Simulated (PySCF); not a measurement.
# quartet NS at 6 levels

Wanted: a comparison of 6 runs (UHF/3-21G, UB3LYP/6-31G*, U-revPBE/cc-pVTZ, UB2PLYP/cc-pVTZ, UB3LYP/cc-pVTZ, UM06-2X/cc-pVTZ) of quartet NS. Input form: a Python script.

The results are computed with PySCF 2.14.0.

4 further runs of the same task are left out: 4 set aside as unsound or not needed.

### Step 1. The molecule

NS: 2 atoms, total charge 0, spin state quartet. As SMILES of the parent species, `[N]=S`. The coordinates come from a PBE0-D4/def2-TZVP relaxation. That shape belongs to the parent species and isn't relaxed for this state.

Bond lengths: N1–S2 1.486 Å.

### Step 2. The energy at UHF/3-21G (run 1)

Input file run.py:

```python
from pyscf import gto, scf

molecule = gto.M(
    atom='''
N      0.000000     0.000000    -0.011220
S      0.000000     0.000000     1.474400
''',
    verbose=3,
    basis='3-21g',
    max_memory=1860,
    spin=3,
)

hf = scf.UHF(molecule)
hf.conv_tol = 1e-10
hf.kernel()
if not hf.converged:
    hf = hf.newton().run(hf.mo_coeff, hf.mo_occ)

energy = hf.e_tot
print('E = %.10f Eh' % energy)
```

The run is started by

```console
$ OMP_NUM_THREADS=1 python run.py
```

Standard output:

```text
WARN: HOMO -0.0819442406313979 >= LUMO -0.384702759779938

converged SCF energy = -449.523677446188  <S^2> = 3.7640264  2S+1 = 4.0070071
E = -449.5236774462 Eh
```

Wall time 0.79 s (1 thread of Arm Neoverse V1, shared host); peak memory 0.1 GiB.

### Step 3. A single-point energy at UB3LYP/6-31G(d) (spherical functions) (run 2)

Input file calc.py:

```python
from pyscf import gto, dft

mol = gto.M(
    atom='''
N    0.000000   0.000000  -0.011220
S    0.000000   0.000000   1.474400
''',
    verbose=3,
    basis='6-31g*',
    spin=3,
    max_memory=1860,
)

mf = dft.UKS(mol, xc='b3lyp')
mf.conv_tol = 1e-10
mf.grids.level = 5
mf.kernel()
if not mf.converged:
    mf = mf.newton().run(mf.mo_coeff, mf.mo_occ)

e_final = mf.e_tot
print(f'total energy: {e_final:.8f} hartree')
```

The run is started by

```console
$ OMP_NUM_THREADS=1 python calc.py
```

Standard output:

```text
WARN: HOMO -0.157433806765971 >= LUMO -0.377796049459615

WARN: HOMO -0.228443397439556 >= LUMO -0.265392265072315

WARN: HOMO -0.231358445368994 >= LUMO -0.2782541353701

WARN: HOMO -0.222523609737077 >= LUMO -0.261617383622401

WARN: HOMO -0.226918660945544 >= LUMO -0.264744978239006

WARN: HOMO -0.226490478616395 >= LUMO -0.264378370482389

WARN: HOMO -0.226513603959472 >= LUMO -0.264434781895529

WARN: HOMO -0.226506480019924 >= LUMO -0.264425092835836

WARN: HOMO -0.226504838298977 >= LUMO -0.264415306553683

WARN: HOMO -0.226503804766964 >= LUMO -0.264413392010912

WARN: HOMO -0.226503850141602 >= LUMO -0.26441337988827

converged SCF energy = -452.71700919909  <S^2> = 3.7586433  2S+1 = 4.0043193
total energy: -452.71700920 hartree
```

Run time: 4.2 s. Hardware: 1 thread of Arm Neoverse V1, shared host; peak memory 0.21 GiB.

Runs 3 to 4 aren't shown in full; the table further down has their settings and results.

### Step 4. The energy at UB3LYP/cc-pVTZ (run 5)

Input file calc.py:

```python
from pyscf import gto, dft

molecule = gto.M(
    atom='''
N      0.000000     0.000000    -0.021203
S      0.000000     0.000000     2.786212
''',
    verbose=3,
    basis='cc-pvtz',
    unit='bohr',
    charge=0,
    max_memory=1860,
    spin=3,
)

myscf = dft.UKS(molecule, xc='b3lyp')
myscf.grids.level = 5
myscf.conv_tol = 1e-10
myscf.kernel()
if not myscf.converged:
    myscf = myscf.newton().run(myscf.mo_coeff, myscf.mo_occ)

e_final = myscf.e_tot
print('E = %.10f Eh' % e_final)
```

The run is started by

```console
$ OMP_NUM_THREADS=1 python calc.py
```

Standard output:

```text
WARN: HOMO -0.159915944434289 >= LUMO -0.378832569309658

WARN: HOMO -0.236876818978857 >= LUMO -0.275873856404871

WARN: HOMO -0.236798349988711 >= LUMO -0.286820261482916

WARN: HOMO -0.228542359833821 >= LUMO -0.267430284214154

WARN: HOMO -0.232338376326539 >= LUMO -0.269119188574239

WARN: HOMO -0.231823447758612 >= LUMO -0.268646558615925

WARN: HOMO -0.23195102572178 >= LUMO -0.268817182622144

WARN: HOMO -0.23193475966305 >= LUMO -0.26880571761346

WARN: HOMO -0.231931841189856 >= LUMO -0.2688026491711

WARN: HOMO -0.23192972734105 >= LUMO -0.268795009298814

WARN: HOMO -0.231929696533115 >= LUMO -0.268794759373449

WARN: HOMO -0.231929663882281 >= LUMO -0.268794339008201

converged SCF energy = -452.78263816849  <S^2> = 3.7636397  2S+1 = 4.0068141
E = -452.7826381685 Eh
```

Wall time 8.1 s (1 thread of Arm Neoverse V1, shared host); peak memory 0.31 GiB.

### Step 5. The energy at UM06-2X/cc-pVTZ (run 6)

Input file calc.py:

```python
from pyscf import gto, dft

mol = gto.Mole()
mol.atom = '''
N    0.000000   0.000000  -0.011220
S    0.000000   0.000000   1.474400
'''
mol.spin = 3
mol.max_memory = 1860
mol.basis = 'cc-pvtz'
mol.verbose = 4
mol.build()

mf = dft.UKS(mol)
mf.xc = 'm06-2x'
mf.grids.level = 5
mf.conv_tol = 1e-10
mf.kernel()
if not mf.converged:
    mf = mf.newton().run(mf.mo_coeff, mf.mo_occ)

energy = mf.e_tot
print('Final energy', energy)
```

The run is started by

```console
$ OMP_NUM_THREADS=1 python calc.py
```

Standard output:

```text
PySCF version 2.14.0

[... 52 lines left out ...]
WARN: HOMO -0.145328318518951 >= LUMO -0.387152202506654
[... 50 lines left out ...]
converged SCF energy = -452.725632023617  <S^2> = 3.7672971  2S+1 = 4.0086392
Final energy -452.72563202361744
```

It took 17 s on 1 thread of Arm Neoverse V1, shared host; peak memory 0.35 GiB.

### Step 6. All runs side by side

```tsv
run	level	integration grid	frozen core orbitals	energy (Eh)	dipole moment (D)	HOMO energy (eV)	⟨S²⟩	wall time
1	UHF/3-21G	–	–	-449.523677	0.95	-10.07	3.764	0.79 s
2	UB3LYP/6-31G* (spherical functions)	5	–	-452.717009	0.38	-6.16	3.759	4.2 s
3	U-revPBE/cc-pVTZ	5	–	-452.684136	0.38	-5.11	3.759	7.5 s
4	UB2PLYP/cc-pVTZ	5	6	-452.600632	0.11	-7.94	3.779	8.7 s
5	UB3LYP/cc-pVTZ	5	–	-452.782638	0.38	-6.31	3.764	8.1 s
6	UM06-2X/cc-pVTZ	5	–	-452.725632	0.22	-7.81	3.767	17 s
```

### Step 7. Results

| quantity | value |
| --- | --- |
| run 6: total energy | -452.72563 Eh |
| run 6: dipole moment | 0.22 D |
| run 6: HOMO energy (highest over α and β) | -7.81 eV |
| run 6: LUMO energy (lowest over α and β) | -5.39 eV |
| run 6: ⟨S²⟩ | 3.767 |

In words: The dipole moment (its size) runs from 0.11 D (UB2PLYP/cc-pVTZ) to 0.95 D (UHF/3-21G). The two ends differ in method and basis. The two dipoles point in opposite directions. A double hybrid's value is that of its SCF part. Totals of different functionals can't be ranked against each other. All runs together took 46 s, the longest 17 s.
